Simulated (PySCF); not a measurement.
**Structure elucidation problem**

An unknown has the formula C$_{4}$H$_{8}$O. Its calculated NMR data are:

$^{1}$H NMR (500 MHz, computed): δ 6.62 (m, 1H), 4.02 (m, 1H), 4.01 (m, 1H), 3.39 (q, J = 7.9 Hz, 2H), 1.34 (t, J = 7.9 Hz, 3H).

$^{13}$C{$^{1}$H} NMR (computed): δ 159.2 (CH), 86.9 (CH2), 62.1 (CH2), 16.2 (CH3).

[PySCF: shielding tensors at PBE0/pcSseg-1 (GIAO); PBE0-D3(BJ)/def2-SVP structure; J couplings at B3LYP/pcJ-1 (without the spin–dipole term); non-relativistic; isolated molecule; averaged over atoms made equivalent by symmetry, fast rotation or ring inversion; one conformer]

δ = σ(ref) − σ, references computed at the same level: TMS for $^{1}$H (31.27 ppm) and $^{13}$C (184.41 ppm).

Task: Deduce the structure.

Result: 
- Rings plus π bonds: 1 (no ring in the answer).
- 4 carbon signals for 4 carbons: no two carbons are equivalent.
- Carbon types of the structure: 1 × CH, 2 × CH2, 1 × CH3, which accounts for all hydrogens.
- δC 159.2: alkene carbon bearing oxygen; an sp2 carbon further deshielded by the attached heteroatom.
- δC 86.9: β carbon of an enol-ether or enamine type C=C; the O or N lone pair pushes π density onto this β carbon and shields it.
- δC 62.1: sp3 CH2 bonded to O; pulled downfield by the heteroatom.
- δC 16.2: methyl carbon; a saturated carbon with 1 carbon neighbour and no heteroatom attached.
- δH 6.62: hydrogen on an alkene carbon bearing oxygen; olefinic region.
- δH 4.02, 4.01: hydrogen on a β carbon of an enol-ether or enamine type C=C; lone-pair donation from O or N shields it, upfield of ordinary alkene protons.
- δH 3.39: hydrogen on an sp3 CH2 bonded to O; its carbon carries O, which withdraws density.
- The protons at 3.39 and 1.34 share a coupling of 7.9 Hz (vicinal).

These data were computed for SMILES C=COCC.

This is the structure that produced the data.

Splittings below 1 Hz are ignored in the labels, and close J values are merged. Unscaled 3J(H,H) at this level run about 9 % above measured values. Shifts are as computed. Against solution values, carbons near 30 ppm lie about +2 ppm off and those near 130 ppm about +4 ppm. Of 246 compounds with measured shifts, 49 miss one by over three times the rms of a fit or turn the order of signals round; such compounds aren't used in these exercises.

Wall-clock times with 13 atoms in the input: PBE0/pcSseg-1 NMR shielding, 7.2 s; B3LYP/pcJ-1 indirect spin-spin coupling, 14 s. They ran on one thread (processor not recorded). This isn't a like-for-like benchmark.
